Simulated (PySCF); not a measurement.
# [C5H7N]+: g tensor and hyperfine couplings

Species: C₅H₇N (charge +1 and doublet state).
SMILES with atom numbers: `[CH3:1][N:2]1[CH:3]=[CH:4][CH:5][CH+:6]1` (hydrogens: H7, H8, H9 on C1; H10 on C3; H11 on C4; H12 on C5; H13 on C6)

Geometry (GFN2-xTB, Å), atoms numbered from 1 in this order:
```
atom  x, y, z in Å
C1     1.860   -0.029    0.219
N2     0.443    0.050    0.049
C3    -0.381   -1.084   -0.011
C4    -1.691   -0.681   -0.179
C5    -1.680    0.707   -0.222
C6    -0.307    1.120   -0.074
H7     2.297    0.967    0.248
H8     2.306   -0.594   -0.604
H9     2.100   -0.556    1.147
H10    0.033   -2.073    0.072
H11   -2.546   -1.322   -0.260
H12   -2.516    1.371   -0.340
H13    0.077    2.124   -0.062
```

The calculation used PySCF 2.14.0, UKS B3LYP, pcH-1 on C H N, non-relativistic, mean-field spin-orbit, GIAO. Isolated species at its GFN2-xTB geometry, gas phase. A GFN2-xTB geometry isn't a minimum of the functional, and hyperfine couplings can be far from their values at a DFT geometry, by a factor of two or more for some ions and for spin on atoms past the first row. Stability of the SCF solution: not tested.

| Property | Result |
| --- | --- |
| g1, g2, g3 | 2.00213, 2.00218, 2.00288 |
| g_iso | 2.00240 |
| Form of g | close to axial: the two nearest values differ by 6 % of g3 − g1 |
| ⟨S²⟩ | 0.7653 (exact 0.7500) |
| HOMO–LUMO gap, α and β orbitals | 6.83, 2.81 eV |
| Total energy | -249.20725 Eh |

Isotropic coupling and dipolar principal values T1 to T3, in MHz:

```tsv
atom	isotope	a_iso	T1	T2	T3	Mulliken spin population
C1	13C	0.4	-0.7	0.0	0.7	0.00
N2	14N	-8.5	-2.8	1.1	1.7	-0.07
C3	13C	50.3	-46.6	-44.6	91.2	0.55
C4	13C	-27.0	-14.0	6.6	7.4	-0.14
C5	13C	17.8	-27.3	-25.3	52.5	0.31
C6	13C	24.6	-34.6	-32.7	67.2	0.40
H7	1H	-1.9	-1.9	-1.4	3.3	0.00
H8	1H	0.0	-2.3	-1.4	3.7	0.00
H9	1H	0.0	-2.3	-1.5	3.8	0.00
H10	1H	-39.8	-21.7	-2.5	24.3	-0.02
H11	1H	4.1	-3.7	-0.4	4.1	0.00
H12	1H	-23.8	-14.0	-2.9	16.9	-0.01
H13	1H	-30.3	-16.7	-2.9	19.6	-0.02
```

The Mulliken spin populations are largest on C3 (+0.55), C6 (+0.40), C5 (+0.31) and C4 (-0.14). Three atoms exceed +0.15. The positive populations add up to 1.26 and the negative ones to -0.26, together 2S = 1. The angles at C3 add up to 360.0°, so it is planar.

C5, the radical centre as drawn in `CN1C=C[CH][CH+]1`, holds a spin population of +0.31 out of 1.

Axes: g1 points within 1° of the C3–H10 bond and g3 points within 7° of the C5–C6 bond.

Under fast tumbling the dipolar parts average out, and these isotropic splittings remain: 2 × 1H (H10/H13, I = 1/2, 3 lines) with 1.25 mT, 2 × 1H (H11/H12, I = 1/2, 3 lines) with 0.35 mT and 1 × 14N (N2, I = 1, 3 lines) with 0.30 mT.

Class means assume fast exchange of nuclei equivalent by connectivity; if that motion is slow, each nucleus keeps its own coupling. The 1H value of -9.8 MHz is a mean of couplings from -23.8 to 4.1 MHz in this one geometry, not an average over conformers. The 1H value of -35.1 MHz is a mean of couplings from -39.8 to -30.3 MHz in this one geometry, not an average over conformers.

The 13C coupling of C3/C6 (mean 37.4 MHz) shows only in satellite lines or after enrichment, since that isotope makes up about 1.07 % of natural carbon.

Examples of negative spin density at the nucleus (bohr⁻³): N2 (-0.0264) and H10/H13 (-0.0078).

Time: 34 s of wall time (with the writing of density and orbital grids); peak memory 0.85 GiB. Hardware: Arm Neoverse V1, one thread, shared host with 32 logical CPUs at a one-minute load of 10.
